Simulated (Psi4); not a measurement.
**SPW92/cc-pVTZ (density fitting) run of CH3P (phosphethene)**

What is the vertical ionisation energy of CH3P (phosphethene) at SPW92/cc-pVTZ (density fitting)? 

The calculation is run with Psi4 1.11.

2 further runs of the same task are left out: 2 set aside as unsound or not needed.

**1. The molecule**

CH3P: 5 atoms, total charge 0, spin state singlet. As SMILES, `C=P`. Geometry: relaxed at GFN2-xTB.

Bond lengths: C1–P2 1.663 Å, C1–H3 1.078 Å, C1–H4 1.077 Å, P2–H5 1.408 Å. Angles: C1–P2–H5 97.7°, P2–C1–H3 119.7°, P2–C1–H4 124.4°, H3–C1–H4 115.8°.

**2. Energy and one-electron properties at SPW92/cc-pVTZ (density fitting)**

Contents of calc.inp:

```
memory 1.6 GB

molecule system {
  0 1
  C     -0.215490    -0.492820     0.091040
  P      0.745240     0.776720     0.571430
  H     -0.319450    -1.355480     0.729180
  H     -0.760850    -0.526780    -0.836820
  H      0.550550     1.598360    -0.554830
}

set {
  basis    cc-pVTZ
  scf_type df
}

e, wfn = energy("spw92", return_wfn=True)
oeprop(wfn, "DIPOLE", "WIBERG_LOWDIN_INDICES", "MBIS_CHARGES", "LOWDIN_CHARGES", title="SPW92")
```

On the command line:

```console
$ psi4 -i calc.inp -o calc.out -n 1
```

calc.out:

```text
[...]
  Running in c1 symmetry.
[...]
  Nuclear repulsion =   48.777190341997539
[...]
  Multiplicity = 1
[...]
  Nalpha       = 12
  Nbeta        = 12
[...]
    Number of basis functions: 106
[...]
   @DF-RKS iter   1:  -379.12927285114864    1.24970e-01   8.98163e-03 DIIS/ADIIS
[...]
   @DF-RKS iter   9:  -379.59562836815769   -1.06161e-07   3.73247e-07 DIIS
[...]
    Orbital Energies [Eh]
    ---------------------
    Doubly Occupied:
       1A    -76.015213     2A     -9.806598     3A     -6.274656
       4A     -4.525798     5A     -4.523821     6A     -4.519334
       7A     -0.663241     8A     -0.510831     9A     -0.406162
      10A     -0.341056    11A     -0.254947    12A     -0.249224
[...]
  @DF-RKS Final Energy:  -379.59562836815769
   => Energetics <=
    Nuclear Repulsion Energy =             48.7771903419975388
    One-Electron Energy =                -621.5112340750752082
    Two-Electron Energy =                 221.1597682402851888
    DFT Exchange-Correlation Energy =     -28.0213528753652028
    Empirical Dispersion Energy =           0.0000000000000000
    VV10 Nonlocal Energy =                  0.0000000000000000
    Total Energy =                       -379.5956283681576906
[...]
 Multipole Moments:
 ------------------------------------------------------------------------------------
     Multipole            Electronic (a.u.)      Nuclear  (a.u.)        Total (a.u.)
 ------------------------------------------------------------------------------------
 L = 1.  Multiply by 2.5417464519 to convert [e a0] to [Debye]
 Dipole X            :          1.7773305           -2.0035856           -0.2262551
 Dipole Y            :          1.5798779           -1.7154670           -0.1355890
 Dipole Z            :          1.6229685           -1.8924341           -0.2694656
 Magnitude           :                                                    0.3770776
[...]
```

Run time: 7.5 s. Hardware: 1 thread of Intel Xeon Platinum 8375C at 2.90GHz (Ice Lake), shared host; peak memory 0.4 GiB.

Atomic charges (e):

```
atom  Löwdin    MBIS
  C1  -0.103  -0.561
  P2  +0.332  +0.100
  H3  -0.054  +0.224
  H4  -0.058  +0.221
  H5  -0.117  +0.016
```

**3. The doublet cation at the same level**

Contents of job.inp:

```
memory 1.6 GB

molecule m {
  1 2
  C
  P 1 R2
  H 1 R3 2 A3
  H 1 R4 3 A4 2 D4
  H 2 R5 1 A5 4 D5

  R2 = 1.662982
  R3 = 1.07806
  A3 = 119.70911
  R4 = 1.076798
  A4 = 115.84791
  D4 = 179.95344
  R5 = 1.407643
  A5 = 97.73384
  D5 = 0.00844
}

set globals {
  basis     cc-pVTZ
  reference uks
  scf_type  df
}

energy_value, wavefunction = energy('spw92', return_wfn=True)
oeprop(wavefunction, 'DIPOLE', 'WIBERG_LOWDIN_INDICES', 'MBIS_CHARGES', 'LOWDIN_CHARGES')
print_variables()
```

On the command line:

```console
$ psi4 -i job.inp -o job.out -n 1
```

job.out:

```text
[...]
  Running in c1 symmetry.
[...]
  Nuclear repulsion =   48.777185924861946
[...]
  Multiplicity = 2
[...]
  Nalpha       = 12
  Nbeta        = 11
[...]
    Number of basis functions: 106
[...]
   @DF-UKS iter   1:  -378.73583306216301    5.18410e-01   8.82087e-03 ADIIS/DIIS
[...]
   @DF-UKS iter  43:  -379.21159305025799   -1.75389e-08   1.50188e-07 DIIS
[...]
   @S^2 Observed:                7.520303933E-01
[...]
    Orbital Energies [Eh]
    ---------------------
    Alpha Occupied:
       1A    -76.346816     2A    -10.094021     3A     -6.602334
       4A     -4.856806     5A     -4.849290     6A     -4.848206
       7A     -0.952764     8A     -0.793724     9A     -0.680392
      10A     -0.619459    11A     -0.558237    12A     -0.532178
    Alpha Virtual:
      13A     -0.381393    14A     -0.264325    15A     -0.191322
      16A     -0.137330    17A     -0.124077    18A     -0.072409
      19A     -0.054739    20A     -0.039497    21A     -0.003327
      22A      0.007129    23A      0.019141    24A      0.051688
      25A      0.057541    26A      0.099226    27A      0.137935
[...]
  @DF-UKS Final Energy:  -379.21159305025799
   => Energetics <=
    Nuclear Repulsion Energy =             48.7771859248619464
    One-Electron Energy =                -614.3132184882786078
    Two-Electron Energy =                 214.0450334363855234
    DFT Exchange-Correlation Energy =     -27.7205939232268257
    Empirical Dispersion Energy =           0.0000000000000000
    VV10 Nonlocal Energy =                  0.0000000000000000
    Total Energy =                       -379.2115930502579886
[...]
 Multipole Moments:
 ------------------------------------------------------------------------------------
     Multipole            Electronic (a.u.)      Nuclear  (a.u.)        Total (a.u.)
 ------------------------------------------------------------------------------------
 L = 1.  Multiply by 2.5417464519 to convert [e a0] to [Debye]
 Dipole X            :         -0.1268605           -0.0016298           -0.1284903
 Dipole Y            :          0.9350932           -1.2064832           -0.2713900
 Dipole Z            :          2.7435174           -3.0137824           -0.2702650
 Magnitude           :                                                    0.4039870
[...]
```

Run time: 25 s. Hardware: 1 thread of Intel Xeon Platinum 8375C at 2.90GHz (Ice Lake), shared host; peak memory 0.41 GiB.

Atomic charges (e):

```
atom  Löwdin    MBIS
  C1  +0.123  -0.460
  P2  +0.869  +0.700
  H3  +0.002  +0.297
  H4  +0.016  +0.327
  H5  -0.011  +0.137
```

**4. Summary of results**

Level: SPW92/cc-pVTZ (density fitting).

```
                                          quantity          value
                        singlet CH3P: total energy  -379.59563 Eh
                       singlet CH3P: dipole moment         0.96 D
                         singlet CH3P: HOMO energy       -6.78 eV
                         singlet CH3P: LUMO energy       -2.85 eV
                       singlet CH3P: HOMO–LUMO gap        3.94 eV
                      doublet cation: total energy  -379.21159 Eh
doublet cation: HOMO energy (highest over α and β)      -14.17 eV
 doublet cation: LUMO energy (lowest over α and β)      -14.09 eV
                              doublet cation: ⟨S²⟩          0.752
vertical ionisation energy (to the doublet cation)      10.450 eV
```

In words: The vertical ionisation energy comes to 10.45 eV (241 kcal/mol). −ε(HOMO) before ionisation, 6.78 eV, is 3.67 eV below this ionisation energy.
